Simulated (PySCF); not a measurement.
HLi, charge +1, doublet, at the geometry of the source list (a state made from the parent by changing its charge; the spin is typed, not shown lowest); PySCF with HF/cc-pVDZ.

PySCF was given this input:
```python
from pyscf import gto, scf

mol = gto.Mole()
mol.atom = '''
    Li    0.000000    0.000000    0.820000
    H     0.000000    0.000000   -0.820000
'''
mol.basis = 'cc-pvdz'
mol.charge = 1
mol.spin = 1
mol.verbose = 4
mol.build()

mf = scf.UHF(mol)
mf.kernel()
```

Predict the main parts of the log of this PySCF run.


```
PySCF version 2.14.0

[INPUT] verbose = 4
[INPUT] num. atoms = 2
[INPUT] num. electrons = 3
[INPUT] charge = 1
[INPUT] spin (= nelec alpha-beta = 2S) = 1
[INPUT] symmetry False subgroup None
[INPUT] Mole.unit = angstrom
[INPUT] Symbol           X                Y                Z      unit          X                Y                Z       unit  Magmom
[INPUT]  1 Li     0.000000000000   0.000000000000   0.820000000000 AA    0.000000000000   0.000000000000   1.549575422143 Bohr   0.0
[INPUT]  2 H      0.000000000000   0.000000000000  -0.820000000000 AA    0.000000000000   0.000000000000  -1.549575422143 Bohr   0.0

nuclear repulsion = 0.968007093146342
number of shells = 8
number of NR pGTOs = 33
number of NR cGTOs = 19
basis = cc-pvdz
ecp = {}

******** <class 'pyscf.scf.uhf.UHF'> ********
method = UHF
initial guess = minao
damping factor = 0
level_shift factor = 0
DIIS = <class 'pyscf.scf.diis.CDIIS'>
diis_start_cycle = 1
diis_space = 8
diis_damp = 0
SCF conv_tol = 1e-09
SCF conv_tol_grad = None
SCF max_cycles = 50
direct_scf = True
direct_scf_tol = 1e-13
number electrons alpha = 2  beta = 1
Set gradient conv threshold to 3.16228e-05
init E= -7.7523158954589

cycle= 1 E= -7.69402608434973  delta_E= 0.0583  |g|= 0.13  |ddm|= 0.531
cycle= 2 E= -7.72435658624743  delta_E= -0.0303  |g|= 0.0466  |ddm|= 0.194
cycle= 3 E= -7.72841196728132  delta_E= -0.00406  |g|= 0.00369  |ddm|= 0.0994
cycle= 4 E= -7.72843161728924  delta_E= -1.97e-05  |g|= 0.000554  |ddm|= 0.0116
cycle= 5 E= -7.72843206430303  delta_E= -4.47e-07  |g|= 0.000106  |ddm|= 0.00218
cycle= 6 E= -7.72843208033109  delta_E= -1.6e-08  |g|= 8.38e-06  |ddm|= 0.000521
cycle= 7 E= -7.72843208043286  delta_E= -1.02e-10  |g|= 7.07e-07  |ddm|= 3.15e-05
Extra cycle  E= -7.72843208043361  delta_E= -7.5e-13  |g|= 2.08e-07  |ddm|= 1.67e-06
converged SCF energy = -7.72843208043361  <S^2> = 0.75000178  2S+1 = 2.0000018
```
